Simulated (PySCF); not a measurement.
**`CC(C)(C)C[PH-]`: 4 charge schemes on one density**

Species: C5H12P (charge -1).
Z-matrix (Å and degrees, GFN2-xTB geometry), rows numbered from 1:
```
C 
C   1  1.5336
C   2  1.5263  1  109.46
C   2  1.5264  1  109.74  3  -119.85
C   2  1.5373  1  109.14  3   120.61
P   5  1.8718  2  117.39  1   179.93
H   1  1.0896  2  110.62  3   -59.99
H   1  1.0893  2  110.56  3  -179.71
H   1  1.0914  2  110.66  3    60.16
H   3  1.0873  2  108.29  1   176.55
H   3  1.0898  2  110.53  1    57.89
H   3  1.0918  2  111.29  1   -63.25
H   4  1.0916  2  111.61  1    68.13
H   4  1.0882  2  107.72  1  -171.36
H   4  1.0896  2  110.48  1   -53.26
H   5  1.0956  2  109.63  1   -55.65
H   5  1.0961  2  108.40  1    61.12
H   6  1.3613  5   94.27  2    79.49
```

Density: PBE0/pcSseg-1 (PySCF); schemes: Mulliken, IAO, Hirshfeld and ESP-fitted. The structure is a single GFN2-xTB conformer in the gas phase; no vibrational or solvent corrections. The pcSseg-1 basis has no diffuse functions, a weakness for an anion. The HOMO energy is positive at this level (+1.20 eV), so the outermost electrons may be held by the finite basis alone.

**Question.** At which atom do the 4 schemes differ most?

**Answer.** At C2: from -0.529 (Mulliken) to +0.842 e (ESP-fitted), 1.371 e apart.

**Question.** For which atoms does the sign change between the 4 schemes (beyond +0.03 e in one, beyond −0.03 e in another)?

**Answer.** C2, C4, H13, H14, H15 and H18. Atomic charges aren't observables, and each scheme defines them in its own way.

**Question.** Do the Mulliken, IAO, Hirshfeld and ESP-fitted schemes agree on where the charge is lowest?

**Answer.** The schemes don't all agree: Mulliken C2 (-0.529); IAO P6 (-0.588); Hirshfeld P6 (-0.482); ESP-fitted P6 (-0.972).

**Question.** Give the atomic charges in each scheme.

**Answer.** In e:

| atom | environment | Mulliken | IAO | Hirshfeld | ESP-fitted |
| --- | --- | --- | --- | --- | --- |
| C1 | methyl carbon | -0.155 | -0.410 | -0.135 | -0.791 |
| C2 | quaternary sp3 carbon | -0.529 | +0.060 | +0.018 | +0.842 |
| C3 | methyl carbon | -0.141 | -0.416 | -0.136 | -0.453 |
| C4 | methyl carbon | -0.138 | -0.423 | -0.142 | +0.062 |
| C5 | sp3 carbon bound to phosphorus | -0.315 | -0.408 | -0.145 | -0.260 |
| P6 | phosphorus bonded to C and H | -0.473 | -0.588 | -0.482 | -0.972 |
| H7 | methyl hydrogen | +0.072 | +0.116 | +0.018 | +0.145 |
| H8 | methyl hydrogen | +0.076 | +0.117 | +0.019 | +0.105 |
| H9 | methyl hydrogen | +0.068 | +0.107 | +0.014 | +0.126 |
| H10 | methyl hydrogen | +0.093 | +0.149 | +0.015 | +0.046 |
| H11 | methyl hydrogen | +0.071 | +0.112 | +0.019 | +0.081 |
| H12 | methyl hydrogen | +0.059 | +0.101 | +0.012 | +0.052 |
| H13 | methyl hydrogen | +0.056 | +0.100 | +0.011 | -0.101 |
| H14 | methyl hydrogen | +0.106 | +0.155 | +0.002 | -0.070 |
| H15 | methyl hydrogen | +0.064 | +0.109 | +0.017 | -0.042 |
| H16 | methylene hydrogen | +0.084 | +0.100 | -0.001 | +0.014 |
| H17 | methylene hydrogen | +0.085 | +0.106 | +0.002 | +0.102 |
| H18 | P–H hydrogen | -0.083 | -0.086 | -0.107 | +0.115 |

Mean size of the charges over all atoms: ESP-fitted 0.243 e, IAO 0.204 e, Mulliken 0.148 e, Hirshfeld 0.072 e. Each set sums to the total charge, -1, to within 0.001 e. The IAO scheme counts the electrons in orthogonalised intrinsic atomic orbitals, a minimal basis polarised so that it spans the occupied orbitals exactly. The Hirshfeld scheme weights the molecular density at each point by an atom's share of the summed free-atom densities.

**Question.** How closely do the schemes follow one another over all atoms?

**Answer.** Correlation coefficient and root-mean-square difference: IAO with Hirshfeld 0.88, 0.156 e; Hirshfeld with ESP-fitted 0.74, 0.301 e; IAO with ESP-fitted 0.70, 0.273 e; Mulliken with IAO 0.69, 0.184 e; Mulliken with Hirshfeld 0.67, 0.145 e; Mulliken with ESP-fitted 0.18, 0.394 e.

**Question.** How many electrons does the ESP-fitted scheme count on C2?

**Answer.** Z − q = 6 − (+0.842) = 5.158.

**Question.** Sum the charges by element, for elements with more than one atom.

**Answer.** 
```json
{"element": "C", "atoms": "5", "Mulliken": "-1.278", "IAO": "-1.598", "Hirshfeld": "-0.539", "ESP-fitted": "-0.600"}
{"element": "H", "atoms": "12", "Mulliken": "+0.752", "IAO": "+1.186", "Hirshfeld": "+0.021", "ESP-fitted": "+0.572"}
```

The PBE0/pcSseg-1 NMR shielding run behind this (18 atoms in its input) took 77 s (wall time) on one thread (processor not recorded).
